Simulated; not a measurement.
**Pulling the pair apart**

The pair of H2S (SMILES S, atoms 1–3) and CH2F2 (SMILES FCF, atoms 4–8), both closed shells, in one local arrangement (a lower one may exist), relaxed at PBE0-D4/def2-TZVP:

S1  (-0.356, -0.186, -2.395)
H2  (-0.087, 1.001, -1.830)
H3  (0.711, -0.756, -1.814)
F4  (0.999, -0.742, 0.935)
C5  (-0.119, -0.041, 1.239)
F6  (0.091, 1.256, 0.913)
H7  (-0.946, -0.424, 0.636)
H8  (-0.292, -0.108, 2.316)
(Å)

CH2F2 is shifted rigidly along the line between the mean atom positions of the two fragments (negative: closer). Counterpoise interaction energies in kcal/mol. Program: an electronic-structure code. Basis: def2-TZVPPD. Cores are frozen in the correlated methods.

```tsv
shift (Å)	PBE0-D4	r2SCAN-D4	MP2
-0.36	-1.17	-1.37	-0.73
-0.18	-2.10	-2.22	-1.75
0.00	-2.36	-2.41	-2.06
0.18	-2.29	-2.28	-2.02
0.44	-1.99	-1.91	-1.75
0.91	-1.33	-1.23	-1.17
1.82	-0.57	-0.52	-0.52
3.64	-0.16	-0.15	-0.15
```

**Question.** What does CCSD(T) give at these shifts? (An estimate is asked for; the value comes from the calculation.)

**Answer.** The calculation gives: -0.62, -1.69, -2.02, -1.99, -1.72, -1.15, -0.51, -0.15 kcal/mol. For zero shift, CCSD(T) at an estimated basis limit (MP2 extrapolated from triple and quadruple zeta, plus CCSD(T) − MP2 in triple zeta) gives -2.31 kcal/mol. These are counterpoise interaction energies, counted from the two frozen fragments.

The T1 diagnostic stays at or below 0.012.

For scale, one of the runs: CCSD(T)/def2-TZVPPD, 236 basis functions, launched by `dft run in.yaml --threads 4 --pin off --events-out ev --progress --plain --max-ram 9574MiB`. The run took 45 s on 4 CPU threads of an INTEL XEON PLATINUM 8581C (shared host), with 4.4 GiB of host memory at its peak.

Hardware for the timed runs behind this: 4 threads of Intel Xeon Platinum 8581C. The machines were shared, and the program was a development build.
